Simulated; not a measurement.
in.yaml

```yaml
crystal:
  periodic: [false, false, false]
  atoms:
    - {symbol: P, position_ang: [0.000000, 0.000000, 0.000000]}
    - {symbol: Be, position_ang: [0.000000, 0.000000, 2.233000]}
basis:
  gaussian: {orbitals: def2-SVP, point_charges: [{charge: 0.50, position_ang: [3.448, 0.923, 0.905]}]}
total_charge: 1
magnetization: {spin_polarized: false}
correlation: {method: ccsd_t, electrons: outside_noble_gas}
output: {forces: true}
```

```sh
$ dft run in.yaml --threads 1 --pin off --events-out ev --progress --plain --max-ram 2393MiB
```

Output:

```
286 factors; integrals over basis functions are off by at most 3.9e-4 eV
mean field evaluation 1: about -9652.9895 eV, gradient 1.1e1 eV
mean field evaluation 2: about -9653.0049 eV, gradient 1.1e1 eV
mean field evaluation 4: about -9653.7352 eV, gradient 9.5e-1 eV
mean field evaluation 8: about -9653.7538 eV, gradient 1.7e-1 eV
mean field evaluation 16: about -9653.6211 eV, gradient 3.8e0 eV
mean field evaluation 32: about -9653.7548 eV, gradient 1.6e-1 eV
mean field evaluation 64: about -9653.4383 eV, gradient 5.6e-3 eV
mean field evaluation 96: about -9648.3693 eV, gradient 5.9e-2 eV
mean field evaluation 128: about -9643.6468 eV, gradient 2.9e0 eV
mean field evaluation 160: about -9653.7550 eV, gradient 2.7e-2 eV
mean field -9653.75500349 eV, -354.7689528283 hartree, gradient 3.0e-6 eV, S^2 0.000000; 5 other end points of the search recorded, 0 dependent functions left out; unrestricted orbitals would lower it
determinant -9653.75500349 eV, -354.7689528283 hartree, with singles and doubles -9657.22072745 eV, -354.8963158346 hartree
determinant -9653.43833195 eV, -354.7573153635 hartree, with singles and doubles -9656.93301958 eV, -354.8857427652 hartree
determinant -9653.75500349 eV, -354.7689528283 hartree, with singles and doubles -9657.23678497 eV, -354.8969059376 hartree
determinant -9653.43833195 eV, -354.7573153635 hartree, with singles and doubles -9656.97115946 eV, -354.8871443800 hartree
mean field evaluation 192: about -9653.7550 eV, gradient 2.4e-6 eV
unrestricted determinant -9654.97495788 eV, -354.8137853249 hartree, S^2 1.0160
6 core orbitals not correlated: weight in the atoms' cores, before any rotation towards them, 1.000 or more for the frozen orbitals, at most 0.000 for the correlated occupied ones
reference -9653.75500349 eV, -354.7689528283 hartree; 3, 3 occupied and 18, 18 virtual orbitals, 286 factors
second order -2.68204824 eV of doubles, -0.00000000 eV of singles
cycle   1  -3.48178000 eV  change    1.5e-6 eV  update   3.5e-6
cycle   2  -3.48178106 eV  change   -1.1e-6 eV  update   2.4e-6
cycle   3  -3.48178079 eV  change    2.7e-7 eV  update   1.2e-6
cycle   4  -3.48178061 eV  change    1.8e-7 eV  update   4.5e-7
cycle   5  -3.48178038 eV  change    2.2e-7 eV  update   2.5e-7
cycle   6  -3.48178015 eV  change    2.3e-7 eV  update   1.6e-7
cycle   7  -3.48178011 eV  change    3.7e-8 eV  update   1.4e-7
perturbative correction -0.17319415 eV, -0.0063647675 hartree
the calculation of the forces begins
Total energy: -9657.40997775 eV, -354.9032706548 hartree
Atom 0 at     0.000000     0.000000     0.000000 Å, force     0.007874     0.002108     1.220011 eV/Å
Atom 1 at     0.000000     0.000000     2.233000 Å, force    -0.277999    -0.074418    -1.110873 eV/Å
Dipole moment:    -0.188788    -0.050537     1.381402 e Å
```

Forces (eV/Å):
```
P    0.008  0.002  1.220
Be  -0.278 -0.074 -1.111
```

Ran on 1 thread of Arm Neoverse V2, shared host: 0.54 s wall, 0.07 GiB peak host memory.
